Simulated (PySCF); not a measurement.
Species: C₅H₂O.
Numbering: `[CH:1]#[C:2][C:3]#[C:4][CH:5]=[O:6]` (hydrogens: H7 on C1; H8 on C5)

Computed with PBE0-D3(BJ)/def2-SVP geometry optimisation, gas phase (PySCF 2.14.0).

Task: What internal coordinates does the optimisation give?

Result: 
```tsv
bond	length (Å)
C1≡C2	1.217
C2–C3	1.367
C3≡C4	1.222
C4–C5	1.446
C5=O6	1.205
C1–H7	1.075
C5–H8	1.117
```

A selection of angles:
```tsv
angle	degrees
C2–C1–H7	180.0
C1–C2–C3	180.0
C2–C3–C4	179.7
C3–C4–C5	178.0
C4–C5–O6	124.1
C4–C5–H8	114.1
O6–C5–H8	121.9
```

The 4 C–C bonds span 1.217 Å (C1≡C2, drawn triple) to 1.446 Å (C4–C5, drawn single), a spread of 0.229 Å. The 6 heavy atoms lie in one plane (0.001 Å rms).

Point group: Cs (every atom within 0.08 Å of its image). Stationary, but not proved a minimum.

The PBE0-D3(BJ)/def2-SVP geometry optimisation behind this (8 atoms in its input) needed 22 s (wall time) on one thread of Arm Neoverse V2, with a peak memory of 0.37 GiB. The host was shared, so the time is rough.
